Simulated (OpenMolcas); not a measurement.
**A workflow on C6H5 (SMILES [c]1ccccc1)**

Aim: a single-point energy (UHF/STO-3G), then the vertical excitations (CASSCF(7,7)/STO-3G), then the vertical excitations (CASPT2(7,7)/STO-3G) of C6H5. 

The calculation is run with OpenMolcas 26.06.

1 further run of the same task is left out (set aside as unsound or not needed).

**1. The system as given**

C6H5 has 11 atoms, charge 0, and is taken as a doublet. As SMILES, `[c]1ccccc1`. The shape is that of a GFN2-xTB optimisation.

Bond lengths: C1–C2 1.363 Å, C2–C3 1.394 Å, C3–C4 1.384 Å, C4–C5 1.384 Å, C1–C6 1.363 Å, C5–C6 1.394 Å, C2–H7 1.080 Å, C3–H8 1.081 Å, C4–H9 1.081 Å, C5–H10 1.081 Å, C6–H11 1.080 Å. Some angles: C1–C2–C3 117.2°, C2–C1–C6 125.0°, C2–C3–C4 119.8°, C3–C4–C5 120.8°, C4–C5–C6 119.8°, C1–C6–C5 117.3°, C1–C2–H7 122.3°, C3–C2–H7 120.5°, C2–C3–H8 119.6°, C4–C3–H8 120.6°.

**2. The energy at UHF/STO-3G (RICD fitting, scramble 0.25) (run 1)**

Input file input.xyz:

```xyz
11

C     -0.263160    -0.812310    -1.298120
C      0.238090    -1.486710    -0.224680
C      0.472410    -0.752750     0.937320
C      0.195950     0.602970     0.962840
C     -0.312380     1.244280    -0.153060
C     -0.550350     0.520110    -1.320430
H      0.449240    -2.545060    -0.256410
H      0.867880    -1.249860     1.812030
H      0.377090     1.167330     1.866590
H     -0.527700     2.303120    -0.128630
H     -0.947070     1.008880    -2.197460
```

Input file step1.inp:

```
&GATEWAY
  Coord
  input.xyz
  Basis
  STO-3G
  Group
  NoSym
  RICD

&SEWARD

&SCF
  UHF
  Spin
  2
  Scramble
  0.25
  PrOrbitals
  0
```

The run is started by

```bash
export MOLCAS_MEM=1860
pymolcas step1.inp > step1.log
```

The program printed, shortened:

```text
--- Start Module: gateway ---
[...]
--- Stop Module: gateway /rc=_RC_ALL_IS_WELL_ ---
--- Start Module: seward ---
[...]
      Basis functions           35
--- Stop Module: seward /rc=_RC_ALL_IS_WELL_ ---
--- Start Module: scf ---
[...]
       Convergence after  25 Iterations
[...]
::    Total SCF energy                               -227.2517619718
[...]
      Total spin, S                                     0.9052009038
[...]
      Total electronic charge=   41.000000
      Total            charge=   -0.000000
[...]
      Dipole Moment (debye):
      Origin of the operator (angstrom)=   -0.0313   -0.0977   -0.1564
                   X=  4.0070E-02               Y=  1.2838E-01               Z=  2.0660E-01           Total=  2.4652E-01
      Quadrupole Moment (debye*angstrom):
[...]
--- Stop Module: scf /rc=_RC_ALL_IS_WELL_ ---
[...]
```

Wall time 1.6 s (1 thread of Intel Xeon 6975P-C (Granite Rapids), shared host); peak memory 0.082 GiB.

**3. The vertical excitations at CASSCF(7,7)/STO-3G (RICD fitting, 3 states averaged) (run 2)**

input.xyz is that of step 2.

Input file step2.inp:

```
* C6H5 CASSCF
&GATEWAY
COORD=input.xyz
BASIS=STO-3G
GROUP=NoSym
RICD
&SEWARD
&RASSCF
FILEORB=$CurrDir/step1.UnaOrb
SPIN=2
NACTEL=7 0 0
INACTIVE=17
RAS2=7
CIROOT=3 3 1
ORBLISTING=Nothing
ORBAPPEAR=Compact
```

The run is started by

```bash
export MOLCAS_MEM=1860
pymolcas step2.inp > step2.log
```

The program printed, shortened:

```text
--- Start Module: gateway ---
[...]
--- Stop Module: gateway /rc=_RC_ALL_IS_WELL_ ---
--- Start Module: seward ---
[...]
      Basis functions           35
--- Stop Module: seward /rc=_RC_ALL_IS_WELL_ ---
--- Start Module: rasscf ---
[...]
      Number of active orbitals                  7
[...]
      Spin quantum number                      0.5
[...]
      Active orbitals                            7
[...]
      Number of CSFs                           784
[...]
      Number of root(s) required                 3
[...]
      Convergence after  9 iterations
[...]
      printout of CI-coefficients larger than  0.05 for root  1
      energy=    -227.326162
      conf/sym  1111111     Coeff  Weight
             1  222u000  -0.90960 0.82737
            12  2u2d0u0  -0.12524 0.01569
            13  2u2d00u  -0.05765 0.00332
            80  220u200  -0.17130 0.02934
            90  2ududu0   0.08350 0.00697
            91  2uduud0   0.11055 0.01222
[...]
      Natural orbitals and occupation numbers for root  1
      sym 1:   1.942430   1.861045   1.863747   1.000000   0.137558   0.139257   0.055962
      Natural orbitals and occupation numbers for root  2
      sym 1:   1.911713   1.048426   1.830327   1.856034   0.162130   0.128209   0.063160
      Natural orbitals and occupation numbers for root  3
      sym 1:   1.878607   1.733842   1.175115   1.010399   0.825015   0.260636   0.116385
      ************************************************************************************************************************
      *                                                    Final results                                                     *
[...]
::    RASSCF root number  1 Total energy:   -227.32616170
::    RASSCF root number  2 Total energy:   -227.16325703
::    RASSCF root number  3 Total energy:   -227.16307829
[...]
      Total electronic charge=   41.000000
      Total            charge=   -0.000000
[...]
      Dipole Moment (debye):
      Origin of the operator (angstrom)=   -0.0313   -0.0977   -0.1564
                   X= -1.1578E-02               Y=  9.1492E-02               Z=  1.7609E-01           Total=  1.9878E-01
      Quadrupole Moment (debye*angstrom):
[...]
--- Stop Module: rasscf /rc=_RC_ALL_IS_WELL_ ---
[...]
```

Run time: 2.4 s. Hardware: 1 thread of Intel Xeon 6975P-C (Granite Rapids), shared host; peak memory 0.082 GiB.

The roots found:

```
excited state  energy (eV)
            1        4.433
            2        4.438
```

**4. The excited states at CASPT2(7,7)/STO-3G (RICD fitting, ipea shift 0.25 Eh, pt2 variant MS, 3 states averaged) (run 3)**

input.xyz is that of step 3.

Input file step3.input:

```
* C6H5 CASPT2

&GATEWAY
  Coord=input.xyz
  Basis=STO-3G
  Group=NoSym
  RICD

&SEWARD

&RASSCF
  FileOrb=$CurrDir/step2.RasOrb
  Spin=2
  Nactel=7 0 0
  Inactive=17
  Ras2=7
  CIRoot=3 3 1
  OrbListing=Nothing
  OrbAppear=Compact

&CASPT2
  Multistate=all
  Imaginary=0.2

&RASSI
  NrOfJobIphs=1 all
  IphNames
  JOBMIX
  EJob
```

The run is started by

```bash
export MOLCAS_MEM=1860
pymolcas step3.input > step3.log
```

The program printed, shortened:

```text
--- Start Module: gateway ---
[...]
--- Stop Module: gateway /rc=_RC_ALL_IS_WELL_ ---
[...]
      Basis functions           35
[...]
      Number of active orbitals                  7
[...]
      Spin quantum number                      0.5
[...]
      Active orbitals                            7
[...]
      Number of CSFs                           784
[...]
      Number of root(s) required                 3
[...]
      Convergence after  5 iterations
[...]
      printout of CI-coefficients larger than  0.05 for root  1
      energy=    -227.326162
      conf/sym  1111111     Coeff  Weight
             1  222u000  -0.90960 0.82737
            12  2u2d0u0  -0.12525 0.01569
            13  2u2d00u  -0.05766 0.00332
            80  220u200  -0.17130 0.02934
            90  2ududu0   0.08351 0.00697
            91  2uduud0   0.11055 0.01222
[...]
      Natural orbitals and occupation numbers for root  1
      sym 1:   1.942429   1.861044   1.863747   1.000000   0.137558   0.139259   0.055962
      Natural orbitals and occupation numbers for root  2
      sym 1:   1.911712   1.048442   1.830290   1.856031   0.162167   0.128198   0.063160
      Natural orbitals and occupation numbers for root  3
      sym 1:   1.878597   1.733829   1.175134   1.010443   0.824996   0.260618   0.116384
      ************************************************************************************************************************
      *                                                    Final results                                                     *
[...]
::    RASSCF root number  1 Total energy:   -227.32616244
::    RASSCF root number  2 Total energy:   -227.16325642
[...]
      Total electronic charge=   41.000000
      Total            charge=   -0.000000
[...]
--- Start Module: caspt2 ---
[...]
::    MS-CASPT2 Root  3     Total energy:   -227.38506561
[...]
--- Stop Module: caspt2 /rc=_RC_ALL_IS_WELL_ ---
[...]
::    RASSI State    1     Total energy:    -227.56453447876976
::    RASSI State    2     Total energy:    -227.39290864247437
::    RASSI State    3     Total energy:    -227.38506561221902
[...]
  SPIN-FREE ENERGIES:
  (Shifted by EMIN (a.u.) =       -227.5645344788)
 SF State       Relative EMIN(au)   Rel lowest level(eV)    D:o, cm**(-1)
     1             0.0000000000        0.0000000000              0.0000
     2             0.1716258363        4.6701769212          37667.5172
     3             0.1794688666        4.8835966468          39388.8633
[...]
```

Wall time 4.5 s (1 thread of Intel Xeon 6975P-C (Granite Rapids), shared host); peak memory 0.082 GiB.

The roots found:

| excited state | energy (eV) | strength |
| --- | --- | --- |
| 1 | 4.670 | 0.0003 |
| 2 | 4.884 | 0.0000 |

**5. Results**

```
                                                                    quantity          value
                                             run 1, UHF/STO-3G: total energy  -227.25176 Eh
                                            run 1, UHF/STO-3G: dipole moment         0.25 D
                       run 1, UHF/STO-3G: HOMO energy (highest over α and β)       -8.81 eV
                        run 1, UHF/STO-3G: LUMO energy (lowest over α and β)        7.98 eV
                                                     run 1, UHF/STO-3G: ⟨S²⟩          1.725
                  run 2, CASSCF(7,7)/STO-3G: energy of the lowest of 3 roots  -227.32616 Eh
                   run 2, CASSCF(7,7)/STO-3G: dipole moment (CASSCF density)         0.16 D
run 2, CASSCF(7,7)/STO-3G: lowest excitation energy within this active space        4.43 eV
                  run 3, CASPT2(7,7)/STO-3G: energy of the lowest of 3 roots  -227.56453 Eh
                   run 3, CASPT2(7,7)/STO-3G: dipole moment (CASSCF density)         0.16 D
run 3, CASPT2(7,7)/STO-3G: lowest excitation energy within this active space        4.67 eV
```

⟨S²⟩ (run 1, UHF/STO-3G) is 1.72 where a pure doublet has 0.75: the reference is spin-contaminated. Mulliken charges (run 1, UHF/STO-3G) run from -0.08 on C2 to +0.07 on H7. The orbitals (run 2, CASSCF(7,7)/STO-3G) are averaged over several states, so each root lies above its own optimum (it can stand above Hartree-Fock), and forces and dipoles share that bias. Excitation energies in a minimal basis are rough. The orbitals (run 3, CASPT2(7,7)/STO-3G) are averaged over several states, so each root lies above its own optimum (it can stand above Hartree-Fock), and forces and dipoles share that bias.
